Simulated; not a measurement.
**Smallest direct gap on the k points sampled of fluorite SrCl2 at several levels of theory**

No measured gap is given here.

```tsv
level (code)	value (eV)
LDA+SOC	5.16
BLYP	5.51
PBEsol+SOC	___
RPBE	5.74
r²SCAN+SOC	___
HISS	7.45
HSE06+SOC	6.82
LC-ωPBE	12.20
PBE0	___
r²SCAN0	___
Hartree–Fock	13.80
G0W0@PBE	8.08
```

Problem. Some entries are withheld; supply them.

Solution. 
- PBEsol+SOC, value (eV): 5.36
- r²SCAN+SOC, value (eV): 5.99
- PBE0, value (eV): 7.57
- r²SCAN0, value (eV): 7.83

Computed values are for a static lattice. Levels without +SOC have no spin–orbit coupling; where heavier elements are present it shifts gaps, mostly down, and can invert bands. The G0W0 value is extrapolated to the complete basis. All values are at the same published cell. Cutoffs and k meshes differ between the levels. The program's density-functional and Hartree–Fock values are scalar-relativistic unless marked +SOC, with PAW data made under PBE.
